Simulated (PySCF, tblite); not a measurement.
**1,4-pentadiyne (C₅H₄): isotopologues and vibrational averages**

Aim: rotational constants, zero-point energies and shieldings of isotopologues of 1,4-pentadiyne (C₅H₄) (`C#CCC#C`).

Computed with tblite 0.8.0 (tight binding) and PySCF 2.14.0 (DFT, with response routines of our own); each step states its level. Atoms count from 0 throughout.

### Step 1. The molecule as given

9 atoms, charge 0, multiplicity 1; geometry from: force field or distance geometry start.

Bonds of the start (Å): C0–C1 1.16, C0–H5 1.11, C1–C2 1.54, C2–C3 1.48, C2–H6 1.13, C2–H7 1.08, C3–C4 1.18, C4–H8 1.10.

### Step 2. GFN2-xTB relaxation, lowest of a short conformer search

Job settings and geometry (Å):

```
{"job": {"xc": "GFN2-xTB", "basis": "xTB", "kind": "relax"}, "charge": 0, "multiplicity": 1}
C     -2.161300     0.676900     0.124100
C     -1.224000    -0.007200     0.098200
C      0.043600    -0.885700     0.151500
C      1.194500    -0.008800    -0.145400
C      2.166300     0.635100    -0.298800
H     -3.069400     1.310700     0.096400
H     -0.085700    -1.495000    -0.786300
H      0.122700    -1.422000     1.084000
H      3.067500     1.219900    -0.516800
```

Started as:

```console
OMP_NUM_THREADS=1 python ens_run.py task.json out
```

This one command runs the whole study; its stages follow in the order run.

Output:

```text
step      E/eV     max force
  0    -342.14823    6.441
  1    -341.20085   12.980
  2    -342.47153    2.305
  3    -342.46419    3.514
  4    -342.54808    1.306
  5    -342.56642    0.471
  6    -342.57704    0.292
  7    -342.57950    0.126
  8    -342.58045    0.110
  9    -342.58155    0.086
 10    -342.58212    0.077
 11    -342.58264    0.080
 12    -342.58315    0.073
 13    -342.58382    0.077
 14    -342.58451    0.079
 15    -342.58499    0.056
 16    -342.58523    0.045
 17    -342.58540    0.048
 18    -342.58559    0.048
 19    -342.58575    0.039
 20    -342.58584    0.030
 21    -342.58588    0.027
 22    -342.58593    0.023
 23    -342.58599    0.029
 24    -342.58604    0.018
 25    -342.58605    0.011
 26    -342.58606    0.010
 27    -342.58608    0.014
 28    -342.58610    0.021
 29    -342.58612    0.017
 30    -342.58613    0.010
 31    -342.58614    0.009
 32    -342.58614    0.011
 33    -342.58615    0.013
 34    -342.58617    0.012
 35    -342.58617    0.009
 36    -342.58618    0.010
 37    -342.58619    0.015
 38    -342.58622    0.021
 39    -342.58625    0.026
 40    -342.58628    0.018
 41    -342.58629    0.005
 42    -342.58629    0.001
```

Gain 0.438 eV; displacement 0.07 Å root mean square.

### Step 3. Tight optimisation and Hessian

Job settings and geometry (Å):

```
{"job": {"xc": "B3LYP", "basis": "pcSseg-1", "grid": 2, "temperatures": [250, 298.15], "kind": "geom"}, "charge": 0, "multiplicity": 1}
C     -2.149330     0.691495     0.115004
C     -1.181776    -0.011234     0.100984
C      0.007644    -0.845462     0.079420
C      1.194000    -0.035214    -0.137858
C      2.158964     0.648237    -0.316550
H     -3.004661     1.298098     0.128622
H     -0.080932    -1.584846    -0.724689
H      0.098398    -1.375078     1.034610
H      3.011939     1.237978    -0.472726
```

Output:

```text
step   0  E = -5245.6594686 eV  max force = 0.54071
step   1  E = -5245.6942262 eV  max force = 0.30889
step   2  E = -5245.6948056 eV  max force = 0.29142
step   3  E = -5245.6967602 eV  max force = 0.03617
step   4  E = -5245.6969177 eV  max force = 0.03786
step   5  E = -5245.6969552 eV  max force = 0.00432
step   6  E = -5245.6969565 eV  max force = 0.00247
step   7  E = -5245.6969568 eV  max force = 0.00050
step   8  E = -5245.6969568 eV  max force = 0.00050
step   9  E = -5245.6969569 eV  max force = 0.00009
harmonic wavenumbers (cm-1): 137.3 313.9 335.5 337.7 562.6 702.8 704.4 717.2 719.4 901.6 932.4 995.8 1239.4 1336.7 1445.1 2228.3 2233.9 3006.3 3035.5 3465.3 3466.4
```

Run time: 4.9 min. Hardware: 1 thread of Intel Xeon Platinum 8375C at 2.90GHz, shared host; peak memory 0.56 GiB.

### Step 4. Displacements along the modes, parent

Job settings and geometry (Å):

```
{"job": {"xc": "B3LYP", "basis": "pcSseg-1", "grid": 2, "temperatures": [250, 298.15], "kind": "vib", "mass_numbers": [12, 12, 12, 12, 12, 1, 1, 1, 1]}, "charge": 0, "multiplicity": 1}
C     -2.229780     0.661367     0.126520
C     -1.217832     0.016896     0.100717
C      0.007519    -0.787232     0.072477
C      1.229980    -0.007816    -0.144332
C      2.239441     0.616575    -0.320853
H     -3.124909     1.238158     0.148510
H     -0.079095    -1.548107    -0.715658
H      0.096498    -1.341356     1.017254
H      3.132422     1.175490    -0.477818
```

Output:

```text
mode    cm-1    km/mol   phi_rrr   E(+)/cm-1  E(-)/cm-1
  1    137.34     1.23       3.5      26.20      25.94
  2    313.88    21.23       1.3      58.50      58.53
  3    335.51     0.01      -0.3      61.00      61.05
  4    337.70     4.88       0.5      61.47      61.41
  5    562.58    10.89      -4.8     101.13     101.48
  6    702.82     0.96      -0.3     130.44     130.39
  7    704.43    84.94      -0.4     130.66     130.56
  8    717.23    25.88      -0.9     132.75     132.77
  9    719.44    54.01       5.1     133.20     132.84
 10    901.62     8.39     -76.2     159.50     164.98
 11    932.43     0.23       0.3     168.41     168.53
 12    995.85     4.58      -0.1     179.34     179.37
 13   1239.40     0.00       0.2     223.47     223.47
 14   1336.67    20.29       1.4     241.20     241.10
 15   1445.10     8.13     -67.8     257.74     262.67
 16   2228.28     2.62      12.6     401.85     400.95
 17   2233.90     0.08    -341.2     390.14     414.69
 18   3006.32     5.41    1345.3     592.22     495.51
 19   3035.51     0.98      -7.6     549.15     549.74
 20   3465.30   114.58    -179.4     619.89     632.74
 21   3466.44    35.30   -1323.0     578.97     674.07
```

It took 5.1 min on 1 thread of Intel Xeon Platinum 8375C at 2.90GHz, shared host; peak memory 0.56 GiB.

### Step 5. Displacements along the modes, 2H at atom 5

The job, as its differences from that of step 4:

```diff
@@ -1,2 +1,2 @@
-{"job": {"xc": "B3LYP", "basis": "pcSseg-1", "grid": 2, "temperatures": [250, 298.15], "kind": "vib", "mass_numbers": [12, 12, 12, 12, 12, 1, 1, 1, 1]}, "charge": 0, "multiplicity": 1}
+{"job": {"xc": "B3LYP", "basis": "pcSseg-1", "grid": 2, "temperatures": [250, 298.15], "kind": "vib", "mass_numbers": [12, 12, 12, 12, 12, 2, 1, 1, 1]}, "charge": 0, "multiplicity": 1}
 C     -2.229780     0.661367     0.126520
```

Output:

```text
mode    cm-1    km/mol   phi_rrr   E(+)/cm-1  E(-)/cm-1
  1    132.00     1.25      -3.3      24.90      25.14
  2    304.96    21.22       1.0      56.76      56.82
  3    328.50     5.51       0.9      59.75      59.70
  4    329.20     1.76      -2.0      60.02      60.15
  5    537.39    24.30     -10.9      97.32      98.10
  6    553.42    19.49      -0.3     102.10     102.07
  7    585.09     5.08      23.1     106.61     104.90
  8    703.46    43.78       0.6     134.01     134.09
  9    718.30    40.50       8.2     136.61     136.04
 10    896.45     7.12      73.5     163.96     158.66
 11    931.85     0.04      -0.2     168.43     168.31
 12    990.24     4.26      30.6     179.46     177.23
 13   1239.27     0.01      -0.2     223.45     223.44
 14   1336.07    19.55       2.6     241.14     240.95
 15   1445.09     8.10     -67.8     257.74     262.67
 16   2067.84     1.56     381.7     386.40     358.92
 17   2231.03     1.43     475.9     419.36     385.12
 18   2715.81    47.84     605.1     512.21     468.72
 19   3006.39     5.74   -1344.7     495.54     592.21
 20   3035.51     0.98       7.6     549.74     549.15
 21   3465.82    74.84   -1873.8     561.75     696.20
```

Wall time 5.2 min (1 thread of Intel Xeon Platinum 8375C at 2.90GHz, shared host); peak memory 0.56 GiB.

### Step 6. Displacements along the modes, 2H at atom 6

The job, as its differences from that of step 5:

```diff
@@ -1,2 +1,2 @@
-{"job": {"xc": "B3LYP", "basis": "pcSseg-1", "grid": 2, "temperatures": [250, 298.15], "kind": "vib", "mass_numbers": [12, 12, 12, 12, 12, 2, 1, 1, 1]}, "charge": 0, "multiplicity": 1}
+{"job": {"xc": "B3LYP", "basis": "pcSseg-1", "grid": 2, "temperatures": [250, 298.15], "kind": "vib", "mass_numbers": [12, 12, 12, 12, 12, 1, 2, 1, 1]}, "charge": 0, "multiplicity": 1}
 C     -2.229780     0.661367     0.126520
```

Output:

```text
mode    cm-1    km/mol   phi_rrr   E(+)/cm-1  E(-)/cm-1
  1    136.69     1.22       3.2      26.06      25.82
  2    293.04    17.77      -2.8      54.30      54.42
  3    328.25     1.06      -1.1      59.68      59.80
  4    337.13     3.68      -0.9      61.30      61.38
  5    562.49    10.90      -4.8     101.11     101.46
  6    702.70     0.94      -0.4     130.43     130.39
  7    704.31    83.91      -0.4     130.61     130.50
  8    717.16    25.98       0.9     132.76     132.75
  9    719.43    54.16      -5.1     132.84     133.21
 10    825.58     4.17       0.1     148.64     148.72
 11    865.08     0.05       0.9     155.81     155.76
 12    902.69     6.47     -42.5     160.93     163.95
 13   1076.69     8.30      -0.2     193.86     193.88
 14   1286.67     5.73      33.1     233.35     230.87
 15   1303.55    15.36      -0.5     235.39     235.42
 16   2216.47     2.71    1191.2     444.71     359.17
 17   2228.15     2.56      12.0     401.80     400.95
 18   2234.16     0.03     332.9     414.43     390.47
 19   3021.35     3.06   -1981.3     478.57     620.76
 20   3465.30   114.57    -181.1     619.83     632.80
 21   3466.43    35.24   -1323.2     578.97     674.08
```

Wall time 5.1 min (1 thread of Intel Xeon Platinum 8375C at 2.90GHz, shared host); peak memory 0.56 GiB.

### Step 7. Vibrational averages by isotopologue

Job settings and geometry (Å):

```
{"job": {"xc": "B3LYP", "basis": "pcSseg-1", "grid": 2, "temperatures": [250, 298.15], "kind": "iso"}, "charge": 0, "multiplicity": 1}
C     -2.229780     0.661367     0.126520
C     -1.217832     0.016896     0.100717
C      0.007519    -0.787232     0.072477
C      1.229980    -0.007816    -0.144332
C      2.239441     0.616575    -0.320853
H     -3.124909     1.238158     0.148510
H     -0.079095    -1.548107    -0.715658
H      0.096498    -1.341356     1.017254
H      3.132422     1.175490    -0.477818
```

Output:

```text
parent
  Be/MHz 19594.392 2825.692 2507.552
  B0/MHz 19687.225 2818.74 2499.786
  ZPE/cm-1 14408.9
  <sigma>(0 K)/ppm 104.542 97.092 165.082 97.091 104.540 29.260 27.735 27.736 29.261
2H at atom 5
  Be/MHz 18733.569 2677.875 2377.131
  B0/MHz 18827.433 2671.619 2370.11
  ZPE/cm-1 13776.8
  <sigma>(0 K)/ppm 104.901 97.684 165.120 97.089 104.545 29.409 27.738 27.739 29.258
2H at atom 6
  Be/MHz 17481.698 2814.863 2477.691
  B0/MHz 17533.215 2808.369 2470.16
  ZPE/cm-1 13696.6
  <sigma>(0 K)/ppm 104.553 97.102 165.332 97.103 104.550 29.265 27.888 27.750 29.266
```

Rotational constants (MHz) at equilibrium and in the ground state:

```csv
isotopologue,Be,B0,zero-point change (cm⁻¹)
parent,"19594.4, 2825.7, 2507.6","19687.2, 2818.7, 2499.8",0.0
2H at atom 5,"18733.6, 2677.9, 2377.1","18827.4, 2671.6, 2370.1",-632.0
2H at atom 6,"17481.7, 2814.9, 2477.7","17533.2, 2808.4, 2470.2",-712.2
```

Shieldings of the first species (ppm): at equilibrium, the vibrational parts at 0 K, and the averages:

```csv
atom,equilibrium,anharmonic,harmonic,0 K,250 K,298.15 K
C0,107.69,0.10,-3.25,104.54,104.14,103.96
C1,100.86,-0.14,-3.62,97.09,96.75,96.57
C2,168.81,-1.11,-2.61,165.08,164.82,164.72
C3,100.86,-0.15,-3.62,97.09,96.75,96.57
C4,107.69,0.10,-3.25,104.54,104.14,103.96
H5,29.92,0.21,-0.86,29.26,29.24,29.23
H6,28.41,-0.18,-0.50,27.74,27.73,27.73
H7,28.41,-0.17,-0.50,27.74,27.73,27.73
H8,29.92,0.21,-0.86,29.26,29.25,29.23
```

Isotope effects on the shieldings at 0 K (ppb; positive means more shielded):

```csv
atom,2H at atom 5,2H at atom 6
C0,359,11
C1,593,10
C2,38,250
C3,-2,11
C4,5,10
H5,149,5
H6,2,153
H7,2,14
H8,-3,5
```

### Step 8. Outcome

```
                  quantity                        value
               point group                          C2v
   B0 of the first species  19687.2, 2818.7, 2499.8 MHz
         zero-point energy                   14409 cm⁻¹
zero-point change of σ(C3)                    -3.77 ppm
```

What this shows: Zero-point motion changes the shielding of C1, C3 most, by -3.77 ppm. The largest secondary isotope effect is 593 ppb on C1, 2 bonds from the change (2H at atom 5). The job flags a low mode; perturbation theory is less sure for low modes.
